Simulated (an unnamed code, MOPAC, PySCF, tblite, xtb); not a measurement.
Energy landscape of HClNa, doublet: collinear Na-Cl-H surface. Scanned: Na-Cl distance and Cl-H distance.

Levels of theory: GFN2-xTB, 300 K electronic temperature (tblite); UHF/cc-pVDZ (PySCF); B3LYP = unrestricted B3LYP/cc-pVDZ run with PySCF 2.14.0; CAM-B3LYP = unrestricted CAM-B3LYP/cc-pVDZ (PySCF 2.14.0); UKS-PBE/cc-pVDZ = unrestricted PBE/cc-pVDZ (unnamed code); MP2 on UHF/cc-pVDZ, 6 core orbitals frozen (PySCF); CCSD on UHF/cc-pVDZ, 6 core orbitals frozen (PySCF); CCSD(T) on UHF/cc-pVDZ, 6 core orbitals frozen (PySCF); PM6, unrestricted, heats of formation (MOPAC); AM1, unrestricted, heats of formation (MOPAC); GFN1-xTB (xtb).

Energies in kcal/mol at chosen points (x: Na-Cl distance (Å); y: Cl-H distance (Å)), relative to x = 2.36, y = 2.37:

```
method           (3.89, 2.11)  (5.78, 3.71)  (6.84, 1.09)  (2.17, 2.37)  (3, 1.38)  (5.78, 1.18)  (6.84, 1.09)
---------------  ------------  ------------  ------------  ------------  ---------  ------------  ------------
GFN2-xTB                 14.5             —          14.2           0.3        0.8           2.8          14.2
UHF                      43.8          64.4          10.6           5.3       -2.7          -5.4          10.6
B3LYP                    32.8          67.0          11.4           4.4      -10.0          -5.5          11.4
CAM-B3LYP                39.7          76.4          12.2           3.8       -7.7          -4.5          12.2
UKS-PBE/cc-pVDZ          28.5          62.6          11.9           4.5      -12.2          -5.4          11.9
MP2                      42.8          84.9           9.7           5.2       -7.5          -6.9           9.7
CCSD                     41.5          83.4           7.5           5.2      -10.5          -9.3           7.5
CCSD(T)                  41.0          84.7           7.6           5.3      -10.7          -9.2           7.6
PM6                      31.1          56.4           3.7          -1.9      -18.9         -12.4           3.7
AM1                      51.1          90.2           5.6           3.5       -7.7          -5.7           5.6
GFN1-xTB                 32.6             —          46.1           0.6       21.1          32.8          46.1
```

Dashes: no converged value, or the column stops at the first point that the program doubted or that broke a chosen test of continuity, which isn't proof of a fault.
